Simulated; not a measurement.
# AlN₂H (singlet): from Hartree-Fock to the top rungs at a displaced geometry (v2), cc-pVDZ

One table from this session's results is given with a row withheld; the runs are named, their logs left out.

Computed with an electronic-structure code, Gaussian basis. Level: cc-pVDZ, core rule «outside noble gas», up to 7 orbitals frozen.

To be run: UHF; CCSD(T) on RHF; CCSD(T) on UHF; BCCD(T) on RHF; CISD; CCSDT(Q) on RHF; CCSDT(Q) on UHF.

21 further runs of the same task are left out: 1 for a known fault of the program, 9 that didn't finish, 11 set aside as unsound or not needed.

## The geometry

The geometry is a PBE0/def2-TZVP stationary point (not a proven minimum) with its atoms shifted at random (size 0.100 Å).

4 atoms, charge 0, spin multiplicity 1.

Atoms are counted from 1 here; the program's logs count them from 0.

Bond lengths: N1–Al2 1.779 Å, Al2–N3 1.714 Å, N3–H4 0.965 Å. Angles: N1–Al2–N3 165.4°, Al2–N3–H4 128.8°.

Geometry (Å):

```xyz
4
AlHN2
N     0.1016   -0.0304    1.7921
Al   -0.0633    0.0856    0.0246
N     0.0134   -0.1692   -1.6686
H     0.0965    0.4829   -2.3750
```

The first run:

in.yaml

```yaml
crystal:
  periodic: [false, false, false]
  atoms:
    - {symbol: N, position_ang: [0.101610, -0.030372, 1.792122]}
    - {symbol: Al, position_ang: [-0.063283, 0.085557, 0.024585]}
    - {symbol: N, position_ang: [0.013351, -0.169188, -1.668575]}
    - {symbol: H, position_ang: [0.096484, 0.482891, -2.374971]}
basis:
  gaussian: {orbitals: cc-pVDZ}
magnetization: {spin_polarized: true, initial_magnetization: 0}
hamiltonian: {xc: hf}
output: {orbitals: {seedname: orbitals}}
```

On the command line:

```
> dft run in.yaml --threads 1 --pin off --events-out ev --progress --plain --max-ram 2393MiB
```

Among the steps run: UHF; CCSD(T) on RHF; CCSD(T) on UHF; BCCD(T) on RHF; CISD; CCSDT(Q) on RHF; CCSDT(Q) on UHF.

One of the session's tables, all rows but one given; the rest of the session is left out.

| method | from RCCSDT(Q) (kcal/mol) |
| --- | --- |
| RHF | +318.11 |
| RMP2 | +94.01 |
| UMP2 | +68.99 |
| CISD | +104.35 |
| RCCSD | +69.54 |
| UCCSD | +47.62 |
| RCCSD(T) | +42.90 |
| UCCSD(T) | +33.35 |
| BCCD(T) | ? |
| RCCSDT | +44.32 |
| UCCSDT | +25.62 |
| RCCSDT(Q) | 0 |
| UCCSDT(Q) | +20.46 |

Q: Estimate the row for BCCD(T) from the others.

**Answer.** from RCCSDT(Q) (kcal/mol): +48.02. In the column «from RCCSDT(Q) (kcal/mol)» it lies between UCCSD (+47.62) and UMP2 (+68.99).

Among the levels timed on like hardware and quicker than the yardstick, those that no quicker one beats, quickest first: CISD (3 s, +104.35 kcal/mol); RCCSD(T) (9.5 s, +42.90 kcal/mol); UCCSD(T) (31 s, +33.35 kcal/mol).

Left out of the table: UHF (another determinant or state than the rows shown).

Limits of these values: The determinant is far from a pure spin state, so its energy mixes those of several spin states (harmless only where they are near-degenerate, as at dissociation). The program flags RCCSD(T), UCCSD(T), BCCD(T), RCCSDT(Q), UCCSDT(Q) as in doubt, so the zero of the table is itself unsure. Warnings: restricted reference is unstable; spin contamination; coupled cluster took another determinant than the lowest; large T1 diagnostic. Restricted and unrestricted rows rest on different reference determinants; where their highest levels disagree by more than a few hundredths of an eV, they describe different states and don't form one ladder. Warnings in the runs' records: large difference.

Cost: 7 timed runs behind this (inputs of 4 atoms) took 3 s to 5.6 min of wall time each (median 11 s), on one thread of Arm Neoverse V2. Among them: BCCD(T)/cc-pVDZ, 11 s; CCSD(T)/cc-pVDZ (2 runs), 9.5 to 31 s each; CCSDT(Q)/cc-pVDZ (2 runs), 3.2 to 5.6 min each. Each time covers all that its run computed. The hosts were shared, so the times are rough. The program was a development build.
